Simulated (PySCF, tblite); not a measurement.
# C₄H₆O: deprotonation, NMR shifts

Wanted: deprotonation, NMR shifts for C₄H₆O (`C=CC(C)=O`).

Programs: tblite 0.8.0 and PySCF 2.14.0, with routines of our own; each step states its level. All values are computed. Atoms count from 0.

## Step 1: The system as given

11 atoms, charge 0, multiplicity 1; geometry from: start built from the parent or by distance geometry.

## Step 2: Relaxing the molecule with GFN2-xTB

Job settings and geometry (Å):

```
{"job": {"kind": "relax", "xc": "GFN2-xTB", "basis": "xTB"}, "charge": 0, "multiplicity": 1}
C     -2.011800     0.006500     0.279500
C     -0.843300    -0.165300    -0.310500
C      0.439700     0.198800     0.425400
C      1.716600    -0.019200    -0.324500
O      0.398900     0.672200     1.568900
H     -2.132500     0.442800     1.269400
H     -2.941900    -0.258000    -0.240100
H     -0.733000    -0.596300    -1.271900
H      2.220300    -0.920400     0.116900
H      2.351700     0.841600    -0.185400
H      1.546000    -0.197400    -1.379600
```

The run is started by

```sh
$ OMP_NUM_THREADS=1 python redox_run.py task.json out
```

This one command runs all jobs of the session in turn.

The program printed:

```text
step      E/eV     max force
  0    -425.41278    2.175
  1    -425.47903    2.234
  2    -425.50912    0.439
  3    -425.51451    0.152
  4    -425.51731    0.159
  5    -425.51859    0.150
  6    -425.51917    0.071
  7    -425.51966    0.074
  8    -425.52001    0.045
  9    -425.52014    0.041
 10    -425.52037    0.054
 11    -425.52062    0.078
 12    -425.52086    0.057
 13    -425.52100    0.032
 14    -425.52108    0.024
 15    -425.52117    0.046
 16    -425.52129    0.047
 17    -425.52142    0.034
 18    -425.52155    0.044
 19    -425.52173    0.061
 20    -425.52203    0.104
 21    -425.52251    0.125
 22    -425.52318    0.102
 23    -425.52405    0.084
 24    -425.52520    0.103
 25    -425.52721    0.230
 26    -425.53054    0.410
 27    -425.53268    0.345
 28    -425.53571    0.323
 29    -425.53952    0.137
 30    -425.54191    0.117
 31    -425.54533    0.197
 32    -425.54694    0.197
 33    -425.54902    0.151
 34    -425.55128    0.092
 35    -425.55193    0.097
 36    -425.55252    0.105
 37    -425.55313    0.086
 38    -425.55374    0.085
 39    -425.55429    0.065
 40    -425.55458    0.059
 41    -425.55483    0.046
 42    -425.55502    0.039
 43    -425.55520    0.031
 44    -425.55528    0.026
 45    -425.55532    0.017
 46    -425.55535    0.018
 47    -425.55538    0.011
 48    -425.55540    0.011
 49    -425.55541    0.008
```

Along the way: (not every step is listed)

| step | energy from step 0 (eV) | largest force (eV/Å) |
| --- | --- | --- |
| 0 | 0.0000 | 2.1750 |
| 1 | -0.0663 | 2.2337 |
| 2 | -0.0963 | 0.4387 |
| 3 | -0.1017 | 0.1517 |
| 4 | -0.1045 | 0.1591 |
| 5 | -0.1058 | 0.1503 |
| 6 | -0.1064 | 0.0706 |
| 7 | -0.1069 | 0.0744 |
| 8 | -0.1072 | 0.0448 |
| 11 | -0.1078 | 0.0777 |
| 14 | -0.1083 | 0.0242 |
| 17 | -0.1086 | 0.0342 |
| 20 | -0.1092 | 0.1036 |
| 23 | -0.1113 | 0.0841 |
| 26 | -0.1178 | 0.4104 |
| 29 | -0.1267 | 0.1365 |
| 32 | -0.1342 | 0.1971 |
| 35 | -0.1392 | 0.0971 |
| 38 | -0.1410 | 0.0851 |
| 41 | -0.1420 | 0.0463 |
| 44 | -0.1425 | 0.0260 |
| 45 | -0.1425 | 0.0171 |
| 46 | -0.1426 | 0.0176 |
| 47 | -0.1426 | 0.0112 |
| 48 | -0.1426 | 0.0111 |
| 49 | -0.1426 | 0.0079 |

Distances of close pairs at the start and the end, largest changes first:

| bond | before (Å) | after (Å) | change (Å) |
| --- | --- | --- | --- |
| C1–C2 | 1.523 | 1.482 | -0.041 |
| C3–H8 | 1.123 | 1.088 | -0.034 |
| C2–O4 | 1.238 | 1.209 | -0.029 |
| C1–H7 | 1.059 | 1.081 | +0.021 |
| C0–H6 | 1.098 | 1.077 | -0.021 |
| C2–C3 | 1.497 | 1.508 | +0.012 |
| C0–H5 | 1.088 | 1.078 | -0.010 |
| C3–H9 | 1.079 | 1.086 | +0.008 |

The next job starts from the end point, and lists it.

## Step 3: Infrared spectrum with GFN2-xTB

Job settings and geometry (Å):

```
{"job": {"kind": "ir", "xc": "GFN2-xTB", "basis": "xTB"}, "charge": 0, "multiplicity": 1}
C     -2.007864    -0.045966     0.286268
C     -0.801966    -0.252509    -0.226944
C      0.409700     0.335455     0.391303
C      1.697057    -0.009577    -0.315014
O      0.368189     1.031912     1.378580
H     -2.117044     0.564196     1.168764
H     -2.903700    -0.463660    -0.141053
H     -0.653923    -0.856608    -1.110689
H      1.823556    -1.090468    -0.334043
H      2.541041     0.447402     0.194175
H      1.655803     0.345164    -1.343275
```

The program printed:

```text
mode    cm-1     km/mol
  1      75.6      1.13
  2     130.9      0.62
  3     249.3      4.48
  4     404.5      3.76
  5     423.4      0.51
  6     595.3      9.85
  7     659.9      3.03
  8     818.4      4.55
  9     915.3      3.52
 10     979.0     16.27
 11     992.8     18.62
 12    1018.2     31.58
 13    1049.2     15.26
 14    1166.0    132.91
 15    1289.0     24.62
 16    1365.1     27.30
 17    1379.1     22.55
 18    1453.5     12.04
 19    1459.9      9.87
 20    1656.4     67.32
 21    1745.9    230.31
 22    3021.1     11.87
 23    3026.9      4.55
 24    3060.5     11.87
 25    3074.0     27.16
 26    3097.3      7.70
 27    3130.9     24.01
ZPE 228.710  H(298)-E 246.928  G(298)-E 152.778 kJ/mol  S 315.78 J/(mol K)
```

Which atoms move in the most intense modes:

| cm⁻¹ | km/mol | atoms |
| --- | --- | --- |
| 1018 | 31.6 | H7 45 %, H5 43 % |
| 1166 | 132.9 | C2 48 %, H7 18 %, H9 16 %, C3 11 % |
| 1289 | 24.6 | H7 54 %, C1 14 %, H5 10 %, C0 10 % |
| 1365 | 27.3 | H8 28 %, H10 28 %, H9 21 %, C3 20 % |
| 1656 | 67.3 | C1 47 %, C0 40 % |
| 1746 | 230.3 | C2 58 %, O4 34 % |
| 3074 | 27.2 | H7 89 % |
| 3131 | 24.0 | H6 53 %, H5 35 % |

## Step 4: Optimising the geometry at PBE0-D3(BJ)/ma-def2-SVP

Settings changed since step 3:

```diff
@@ -1,2 +1,2 @@
-{"job": {"kind": "ir", "xc": "GFN2-xTB", "basis": "xTB"}, "charge": 0, "multiplicity": 1}
+{"job": {"xc": "PBE0", "basis": "ma-def2-SVP", "d3": "d3bj", "grid": 1, "kind": "geom"}, "charge": 0, "multiplicity": 1}
 C     -2.007864    -0.045966     0.286268
```

The program printed:

```text
step   0  E = -230.80548939  max force = 0.009778
step   1  E = -230.80671953  max force = 0.002110
step   2  E = -230.80673269  max force = 0.000219
optimisation converged
```

Wall time 8.2 s (1 thread of AMD EPYC 9R14, shared host); peak memory 0.48 GiB.

The steps of the relaxation:

| step | energy from step 0 (eV) | largest force component (eV/Å) |
| --- | --- | --- |
| 0 | 0.0000 | 0.5028 |
| 1 | -0.0335 | 0.1085 |
| 2 | -0.0338 | 0.0113 |

Close pairs (by a distance rule), those that changed most:

| bond | before (Å) | after (Å) | change (Å) |
| --- | --- | --- | --- |
| C0–H5 | 1.078 | 1.095 | +0.016 |
| C0–H6 | 1.077 | 1.093 | +0.016 |
| C1–H7 | 1.081 | 1.095 | +0.014 |
| C3–H10 | 1.089 | 1.102 | +0.014 |
| C3–H8 | 1.088 | 1.102 | +0.014 |
| C1–C2 | 1.482 | 1.494 | +0.012 |
| C3–H9 | 1.086 | 1.097 | +0.010 |
| C0–C1 | 1.327 | 1.337 | +0.010 |

The next job starts from the end point, and lists it.

| at the end point | value |
| --- | --- |
| point group (found at 0.08 Å tolerance) | Cs |
| rotational constants (GHz, main isotopes) | 10.270, 4.003, 2.933 |
| dipole moment (D) | 2.95 |

## Step 5: Harmonic vibrations (C4H6O): PBE0-D3(BJ)/ma-def2-SVP

Job settings and geometry (Å):

```
{"job": {"xc": "PBE0", "basis": "ma-def2-SVP", "d3": "d3bj", "grid": 2, "kind": "hessian"}, "charge": 0, "multiplicity": 1}
C     -2.027453    -0.052081     0.274887
C     -0.812541    -0.264045    -0.240612
C      0.408842     0.332403     0.378530
C      1.718361     0.004637    -0.288480
O      0.345424     1.039747     1.361220
H     -2.136018     0.570399     1.168797
H     -2.927185    -0.484151    -0.170169
H     -0.680238    -0.884007    -1.133477
H      1.866137    -1.087266    -0.315633
H      2.549591     0.479356     0.246712
H      1.703750     0.349705    -1.335305
```

The program printed:

```text
coarse grid: 9152 points
cycle   1  E = -230.6481315330  dE =  5.313e-01  |g| = 7.397e-01  |ddm| = 3.892e+00
cycle   2  E = -230.2476949365  dE =  4.004e-01  |g| = 1.586e+00  |ddm| = 6.731e+00
cycle   3  E = -230.7619008048  dE = -5.142e-01  |g| = 1.376e-01  |ddm| = 6.042e+00
cycle   4  E = -230.7662989648  dE = -4.398e-03  |g| = 4.942e-02  |ddm| = 2.039e-01
cycle   5  E = -230.7668857885  dE = -5.868e-04  |g| = 9.992e-03  |ddm| = 7.999e-02
cycle   6  E = -230.7669047728  dE = -1.898e-05  |g| = 4.747e-03  |ddm| = 1.484e-02
cycle   7  E = -230.7669102244  dE = -5.452e-06  |g| = 1.247e-03  |ddm| = 5.697e-03
final grid: 88272 points
cycle   8  E = -230.8067368356  dE = -2.613e-06  |g| = 1.103e-02  |ddm| = 5.435e-02
cycle   9  E = -230.8066645242  dE =  7.231e-05  |g| = 2.198e-02  |ddm| = 4.128e-02
cycle  10  E = -230.8067621382  dE = -9.761e-05  |g| = 1.733e-03  |ddm| = 3.099e-02
cycle  11  E = -230.8067628283  dE = -6.901e-07  |g| = 2.370e-04  |ddm| = 2.132e-03
cycle  12  E = -230.8067628407  dE = -1.246e-08  |g| = 1.097e-04  |ddm| = 4.063e-04
cycle  13  E = -230.8067628439  dE = -3.149e-09  |g| = 1.336e-05  |ddm| = 1.526e-04
cycle  14  E = -230.8067628439  dE = -4.565e-11  |g| = 4.833e-06  |ddm| = 3.532e-05
converged SCF energy = -230.8067628439

mode    cm-1
  1     100.7
  2     116.6
  3     268.7
  4     418.5
  5     464.2
  6     610.8
  7     681.4
  8     800.1
  9     957.5
 10    1006.6
 11    1020.7
 12    1033.9
 13    1073.8
 14    1207.2
 15    1312.9
 16    1365.1
 17    1414.7
 18    1432.8
 19    1442.7
 20    1706.5
 21    1829.8
 22    3055.6
 23    3142.3
 24    3164.4
 25    3192.3
 26    3200.4
 27    3277.3
ZPE 235.051  H(298)-E 252.911  G(298)-E 159.311 kJ/mol  S 313.94 J/(mol K)
```

It took 97 s on 1 thread of AMD EPYC 9R14, shared host; peak memory 1.7 GiB.

Zero-point energy 235.05 kJ/mol (xTB gave 228.71).

## Step 6: Single point (C4H6O): wB97X-D3(BJ)/ma-def2-TZVP

Geometry: PBE0-D3(BJ)/ma-def2-SVP.

Settings changed since step 5:

```diff
@@ -1,2 +1,2 @@
-{"job": {"xc": "PBE0", "basis": "ma-def2-SVP", "d3": "d3bj", "grid": 2, "kind": "hessian"}, "charge": 0, "multiplicity": 1}
+{"job": {"kind": "sp", "xc": "wB97X", "basis": "ma-def2-TZVP", "d3": "d3bj", "grid": 2}, "charge": 0, "multiplicity": 1}
 C     -2.027453    -0.052081     0.274887
```

The program printed:

```text
coarse grid: 9152 points
cycle   1  E = -231.2824186300  dE =  7.325e-01  |g| = 8.217e-01  |ddm| = 2.470e+00
cycle   2  E = -231.1543284914  dE =  1.281e-01  |g| = 1.243e+00  |ddm| = 2.408e+00
cycle   3  E = -231.4239301598  dE = -2.696e-01  |g| = 5.275e-02  |ddm| = 1.773e+00
cycle   4  E = -231.4246945228  dE = -7.644e-04  |g| = 3.079e-02  |ddm| = 1.439e-01
cycle   5  E = -231.4249502439  dE = -2.557e-04  |g| = 9.636e-03  |ddm| = 5.246e-02
cycle   6  E = -231.4249825144  dE = -3.227e-05  |g| = 3.398e-03  |ddm| = 2.632e-02
cycle   7  E = -231.4249881076  dE = -5.593e-06  |g| = 1.441e-03  |ddm| = 1.030e-02
final grid: 88272 points
cycle   8  E = -231.4151495643  dE = -3.461e-05  |g| = 5.301e-03  |ddm| = 5.192e-02
cycle   9  E = -231.4151472603  dE =  2.304e-06  |g| = 6.671e-03  |ddm| = 7.815e-03
cycle  10  E = -231.4151546643  dE = -7.404e-06  |g| = 5.543e-04  |ddm| = 4.832e-03
cycle  11  E = -231.4151547223  dE = -5.804e-08  |g| = 2.267e-04  |ddm| = 5.577e-04
cycle  12  E = -231.4151547377  dE = -1.537e-08  |g| = 6.929e-05  |ddm| = 3.254e-04
cycle  13  E = -231.4151547392  dE = -1.515e-09  |g| = 2.104e-05  |ddm| = 1.206e-04
converged SCF energy = -231.4151547392
```

Wall time 6.4 s (1 thread of AMD EPYC 9R14, shared host); peak memory 0.7 GiB.

## Step 7: Geometry optimisation with GFN2-xTB

This step treats C4H5O−, `C=CC(=C)[O-]`.

Job settings and geometry (Å):

```
{"job": {"kind": "relax", "xc": "GFN2-xTB", "basis": "xTB"}, "charge": -1, "multiplicity": 1}
C     -2.011200    -0.058200     0.269600
C     -0.823300    -0.255400    -0.263600
C      0.426300     0.324800     0.381700
C      1.715900     0.019300    -0.309100
O      0.342200     1.035900     1.372600
H     -2.147000     0.568700     1.160000
H     -2.926800    -0.478300    -0.181200
H     -0.668800    -0.875000    -1.128500
H      2.558600     0.472500     0.245500
H      1.694400     0.347000    -1.330000
```

The program printed:

```text
step      E/eV     max force
  0    -415.60920    4.275
  1    -415.80286    2.487
  2    -415.90447    1.022
  3    -415.99167    1.516
  4    -416.08748    1.508
  5    -416.19007    0.854
  6    -416.22638    0.731
  7    -416.27600    0.626
  8    -416.29917    0.567
  9    -416.31405    0.451
 10    -416.32998    0.301
 11    -416.34255    0.603
 12    -416.35489    0.478
 13    -416.36358    0.284
 14    -416.36935    0.259
 15    -416.37534    0.309
 16    -416.37964    0.200
 17    -416.38211    0.150
 18    -416.38374    0.135
 19    -416.38604    0.231
 20    -416.38886    0.246
 21    -416.39172    0.163
 22    -416.39373    0.137
 23    -416.39497    0.110
 24    -416.39581    0.092
 25    -416.39638    0.061
 26    -416.39670    0.048
 27    -416.39685    0.028
 28    -416.39695    0.030
 29    -416.39702    0.027
 30    -416.39708    0.025
 31    -416.39713    0.021
 32    -416.39719    0.025
 33    -416.39727    0.031
 34    -416.39737    0.043
 35    -416.39749    0.044
 36    -416.39761    0.032
 37    -416.39774    0.037
 38    -416.39789    0.034
 39    -416.39805    0.032
 40    -416.39818    0.028
 41    -416.39828    0.029
 42    -416.39838    0.029
 43    -416.39850    0.036
 44    -416.39862    0.037
 45    -416.39875    0.035
 46    -416.39889    0.036
 47    -416.39907    0.035
 48    -416.39925    0.034
 49    -416.39936    0.025
 50    -416.39941    0.016
 51    -416.39944    0.016
 52    -416.39948    0.025
 53    -416.39955    0.027
 54    -416.39962    0.022
 55    -416.39967    0.019
 56    -416.39972    0.021
 57    -416.39977    0.032
 58    -416.39985    0.035
 59    -416.39991    0.024
 60    -416.39994    0.010
 61    -416.39994    0.008
```

Along the way: (not every step is listed)

| step | energy from step 0 (eV) | largest force (eV/Å) |
| --- | --- | --- |
| 0 | 0.0000 | 4.2746 |
| 1 | -0.1937 | 2.4869 |
| 2 | -0.2953 | 1.0219 |
| 3 | -0.3825 | 1.5159 |
| 4 | -0.4783 | 1.5078 |
| 5 | -0.5809 | 0.8536 |
| 6 | -0.6172 | 0.7314 |
| 7 | -0.6668 | 0.6265 |
| 8 | -0.6900 | 0.5669 |
| 12 | -0.7457 | 0.4780 |
| 16 | -0.7704 | 0.2001 |
| 20 | -0.7797 | 0.2461 |
| 24 | -0.7866 | 0.0919 |
| 28 | -0.7878 | 0.0298 |
| 32 | -0.7880 | 0.0251 |
| 36 | -0.7884 | 0.0321 |
| 40 | -0.7890 | 0.0282 |
| 44 | -0.7894 | 0.0367 |
| 48 | -0.7901 | 0.0343 |
| 52 | -0.7903 | 0.0252 |
| 56 | -0.7905 | 0.0211 |
| 57 | -0.7906 | 0.0317 |
| 58 | -0.7907 | 0.0348 |
| 59 | -0.7907 | 0.0239 |
| 60 | -0.7907 | 0.0105 |
| 61 | -0.7907 | 0.0084 |

Close pairs (by a distance rule), those that changed most:

| bond | before (Å) | after (Å) | change (Å) |
| --- | --- | --- | --- |
| C2–C3 | 1.495 | 1.370 | -0.125 |
| C2–O4 | 1.223 | 1.269 | +0.047 |
| C3–H8 | 1.106 | 1.081 | -0.025 |
| C1–C2 | 1.521 | 1.496 | -0.025 |
| C0–H5 | 1.097 | 1.078 | -0.019 |
| C0–H6 | 1.104 | 1.085 | -0.019 |
| C1–H7 | 1.075 | 1.088 | +0.013 |
| C0–C1 | 1.317 | 1.327 | +0.011 |

The end geometry stands in the next job.

## Step 8: Infrared spectrum with GFN2-xTB

Job settings and geometry (Å):

```
{"job": {"kind": "ir", "xc": "GFN2-xTB", "basis": "xTB"}, "charge": -1, "multiplicity": 1}
C     -1.992167    -0.075547     0.249049
C     -0.769996    -0.136620    -0.265512
C      0.442578     0.418765     0.412389
C      1.605806     0.247848    -0.290421
O      0.314799     0.983560     1.541736
H     -2.141121     0.398048     1.206445
H     -2.871531    -0.477850    -0.242391
H     -0.610379    -0.612562    -1.230697
H      2.553334     0.603085     0.088548
H      1.628975    -0.247455    -1.252099
```

The program printed:

```text
mode    cm-1     km/mol
  1      96.1      0.12
  2     235.7      2.01
  3     411.0      6.68
  4     437.4      6.64
  5     548.8     26.04
  6     584.0      7.36
  7     650.5     31.84
  8     731.9      1.06
  9     805.4      2.62
 10     833.8     14.01
 11     997.2      3.64
 12    1004.4      6.96
 13    1055.8      7.45
 14    1239.8     38.47
 15    1302.7     16.87
 16    1395.9     13.71
 17    1452.4     96.97
 18    1633.6    226.53
 19    1655.0    129.20
 20    2961.2     71.85
 21    2994.4    184.60
 22    3012.3    243.15
 23    3049.4    183.15
 24    3093.1     51.95
ZPE 192.490  H(298)-E 209.522  G(298)-E 118.344 kJ/mol  S 305.81 J/(mol K)
```

Which atoms move in the most intense modes:

| cm⁻¹ | km/mol | atoms |
| --- | --- | --- |
| 1452 | 97.0 | H9 42 %, H8 29 %, C2 11 % |
| 1634 | 226.5 | C2 47 %, C3 14 %, C1 11 % |
| 1655 | 129.2 | C1 36 %, C0 35 %, C2 13 % |
| 2961 | 71.8 | H7 79 %, H6 12 % |
| 2994 | 184.6 | H6 76 % |
| 3012 | 243.2 | H9 83 % |
| 3049 | 183.2 | H8 92 % |
| 3093 | 52.0 | H5 92 % |

## Step 9: Geometry optimisation at PBE0-D3(BJ)/ma-def2-SVP

This step treats C4H5O−, `C=CC(=C)[O-]`.

Settings changed since step 8:

```diff
@@ -1,2 +1,2 @@
-{"job": {"kind": "ir", "xc": "GFN2-xTB", "basis": "xTB"}, "charge": -1, "multiplicity": 1}
+{"job": {"xc": "PBE0", "basis": "ma-def2-SVP", "d3": "d3bj", "grid": 1, "kind": "geom"}, "charge": -1, "multiplicity": 1}
 C     -1.992167    -0.075547     0.249049
```

The program printed:

```text
step   0  E = -230.21619095  max force = 0.015890
step   1  E = -230.21781507  max force = 0.001702
step   2  E = -230.21782274  max force = 0.000188
optimisation converged
```

Run time: 7.1 s. Hardware: 1 thread of AMD EPYC 9R14, shared host; peak memory 0.48 GiB.

The steps of the relaxation:

| step | energy from step 0 (eV) | largest force component (eV/Å) |
| --- | --- | --- |
| 0 | 0.0000 | 0.8171 |
| 1 | -0.0442 | 0.0875 |
| 2 | -0.0444 | 0.0097 |

Distances of close pairs at the start and the end, largest changes first:

| bond | before (Å) | after (Å) | change (Å) |
| --- | --- | --- | --- |
| C2–C3 | 1.370 | 1.394 | +0.024 |
| C0–H5 | 1.078 | 1.096 | +0.017 |
| C0–C1 | 1.327 | 1.342 | +0.014 |
| C3–H8 | 1.081 | 1.095 | +0.014 |
| C3–H9 | 1.082 | 1.094 | +0.012 |
| C0–H6 | 1.085 | 1.095 | +0.011 |
| C1–H7 | 1.088 | 1.098 | +0.010 |
| C1–C2 | 1.496 | 1.506 | +0.010 |

The next job starts from the end point, and lists it.

| at the end point | value |
| --- | --- |
| point group (found at 0.08 Å tolerance) | Cs |
| rotational constants (GHz, main isotopes) | 10.312, 4.329, 3.049 |

(Continued in part 2 of 4.)
